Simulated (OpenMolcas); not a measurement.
# quartet NO2: levels of theory compared

Wanted: a comparison of 5 runs (UHF/STO-3G, UB3LYP/6-31G*, UM06-2X/cc-pVTZ, UPBE/cc-pVTZ) of quartet NO2. 

Program for the calculation: OpenMolcas 26.06.

### Step 1. The system as given

The species is NO2 (3 atoms), meant as a quartet with charge 0. As SMILES of the parent species, `[O]N=O`. The shape is that of a PBE0-D4/def2-TZVP optimisation. That shape belongs to the parent species and isn't relaxed for this state.

Bond lengths: O1–N2 1.183 Å, N2–O3 1.183 Å. Angles: O1–N2–O3 134.8°.

### Step 2. The energy at UHF/STO-3G (run 1)

Contents of calc.inp:

```
&GATEWAY
BasLib=$CurrDir
Coord
3
angstrom
O        0.209760      -1.082190       0.000620
N       -0.265470      -0.009110      -0.145890
O        0.055690       1.091300       0.145270
Basis=STO-3G
Group=NoSym
&SEWARD
&SCF
UHF
Spin=4
Thresholds=1e-10 1e-07 1e-07 1e-05
PrOrbitals=1 2
```

The basis set STO-3G is read from a file made from the Basis Set Exchange's data (not shown).

Launch:

```
$ export MOLCAS_MEM=1860
$ pymolcas calc.inp > calc.log
```

Standard output:

```text
--- Start Module: gateway ---
[...]
--- Stop Module: gateway /rc=_RC_ALL_IS_WELL_ ---
--- Start Module: seward ---
[...]
      Basis functions           15
--- Stop Module: seward /rc=_RC_ALL_IS_WELL_ ---
--- Start Module: scf ---
[...]
       Convergence after  18 Iterations
[...]
::    Total SCF energy                               -201.2172768252
[...]
      Total spin, S                                     1.5024137792
[...]
      Total electronic charge=   23.000000
      Total            charge=   -0.000000
[...]
      Dipole Moment (debye):
      Origin of the operator (angstrom)=    0.0115    0.0004    0.0063
                   X=  4.4162E-01               Y=  1.5162E-02               Z=  2.4270E-01           Total=  5.0414E-01
      Quadrupole Moment (debye*angstrom):
[...]
--- Stop Module: scf /rc=_RC_ALL_IS_WELL_ ---
[...]
```

Run time: 1.5 s. Hardware: 1 thread of Arm Neoverse V2, shared host; peak memory 0.37 GiB.

### Step 3. The energy at UB3LYP/6-31G(d) (spherical functions) (run 2)

Contents of coord.xyz:

```xyz
3

O      0.209760    -1.082190     0.000620
N     -0.265470    -0.009110    -0.145890
O      0.055690     1.091300     0.145270
```

Contents of mol.inp:

```
* NO2 Kohn-Sham DFT
&GATEWAY
BasLib=$CurrDir
Coord=coord.xyz
Basis=6-31Gs
Group=NoSym
&SEWARD
GridInput
Grid=UltraFine
End of Grid
&SCF
UHF
Spin=4
KSDFT=B3LYP
Thresholds=1e-10 1e-07 1e-07 1e-05
PrOrbitals=1
```

The basis set 6-31G* is read from a file made from the Basis Set Exchange's data (not shown).

Launch:

```
$ export MOLCAS_MEM=1860
$ pymolcas mol.inp > mol.log
```

Standard output:

```text
--- Start Module: gateway ---
[...]
--- Stop Module: gateway /rc=_RC_ALL_IS_WELL_ ---
--- Start Module: seward ---
[...]
      Basis functions           42
--- Stop Module: seward /rc=_RC_ALL_IS_WELL_ ---
--- Start Module: scf ---
[...]
       Convergence after  18 Iterations
[...]
::    Total KS-DFT energy                            -204.9011746954
[...]
      Total spin, S                                     1.5020947750
[...]
      Total electronic charge=   23.000000
      Total            charge=   -0.000000
[...]
      Dipole Moment (debye):
      Origin of the operator (angstrom)=    0.0115    0.0004    0.0063
                   X= -4.2186E-02               Y= -1.4404E-03               Z= -2.3183E-02           Total=  4.8158E-02
      Quadrupole Moment (debye*angstrom):
[...]
--- Stop Module: scf /rc=_RC_ALL_IS_WELL_ ---
[...]
```

Run time: 8.7 s. Hardware: 1 thread of Arm Neoverse V2, shared host; peak memory 0.38 GiB.

Runs 3 to 4 aren't shown in full; the table further down has their settings and results.

### Step 4. A single-point energy at UPBE/cc-pVTZ (run 5)

Contents of geom.xyz:

```xyz
3

O      0.209760    -1.082190     0.000620
N     -0.265470    -0.009110    -0.145890
O      0.055690     1.091300     0.145270
```

Contents of job.inp:

```
* NO2 Kohn-Sham DFT
>>> EXPORT MOLCAS_PRINT=2
&gateway
baslib = $CurrDir
coord = geom.xyz
basis = cc-pVTZ
group = NoSym
&seward
gridinput
Grid=UltraFine
End of Grid
&scf
uhf
spin = 4
ksdft = PBE
thresholds = 1e-10 1e-07 1e-07 1e-05
prorbitals = 1 2
```

The basis set cc-pVTZ is read from a file made from the Basis Set Exchange's data (not shown).

Launch:

```
$ export MOLCAS_MEM=1860
$ pymolcas job.inp > job.log
```

Standard output:

```text
--- Start Module: gateway ---
[...]
--- Stop Module: gateway /rc=_RC_ALL_IS_WELL_ ---
--- Start Module: seward ---
[...]
      Basis functions           90
--- Stop Module: seward /rc=_RC_ALL_IS_WELL_ ---
[...]
--- Start Module: scf ---
[...]
       Convergence after  19 Iterations
[...]
::    Total KS-DFT energy                            -204.7889482259
[...]
      Total spin, S                                     1.5012842188
[...]
      Total electronic charge=   23.000000
      Total            charge=   -0.000000
[...]
      Dipole Moment (debye):
      Origin of the operator (angstrom)=    0.0115    0.0004    0.0063
                   X= -8.1949E-02               Y= -2.8066E-03               Z= -4.5036E-02           Total=  9.3550E-02
      Quadrupole Moment (debye*angstrom):
[...]
--- Stop Module: scf /rc=_RC_ALL_IS_WELL_ ---
[...]
```

Wall time 25 s (1 thread of Arm Neoverse V2, shared host); peak memory 0.49 GiB.

### Step 5. Overview of the runs

| run | level | integration grid | Cartesian functions | energy (Eh) | dipole moment (D) | HOMO energy (eV) | ⟨S²⟩ | wall time |
| --- | --- | --- | --- | --- | --- | --- | --- | --- |
| 1 | UHF/STO-3G | – | no | -201.217277 | 0.50 | -7.50 | 3.760 | 1.5 s |
| 2 | UB3LYP/6-31G* (spherical functions) | UltraFine | no | -204.901175 | 0.05 | -4.62 | 3.758 | 8.7 s |
| 3 | UB3LYP/6-31G* (Cartesian functions) | UltraFine | yes | -204.904985 | 0.04 | -4.64 | 3.758 | 9 s |
| 4 | UM06-2X/cc-pVTZ | UltraFine | no | -204.905087 | 0.05 | -6.93 | 3.763 | 39 s |
| 5 | UPBE/cc-pVTZ | UltraFine | no | -204.788948 | 0.09 | -3.19 | 3.755 | 25 s |

### Step 6. Summary of results

| quantity | value |
| --- | --- |
| run 5: total energy | -204.78895 Eh |
| run 5: dipole moment | 0.09 D |
| run 5: HOMO energy (highest over α and β) | -3.19 eV |
| run 5: ⟨S²⟩ | 3.755 |

The dipole moment (its size) runs from 0.04 D (UB3LYP/6-31G*) to 0.50 D (UHF/STO-3G). The two ends differ in method and basis. The two dipoles point in opposite directions. Totals of different functionals can't be ranked against each other. In run 1 the basis is minimal, so the values are rough. All runs together took 83 s, the longest 39 s.
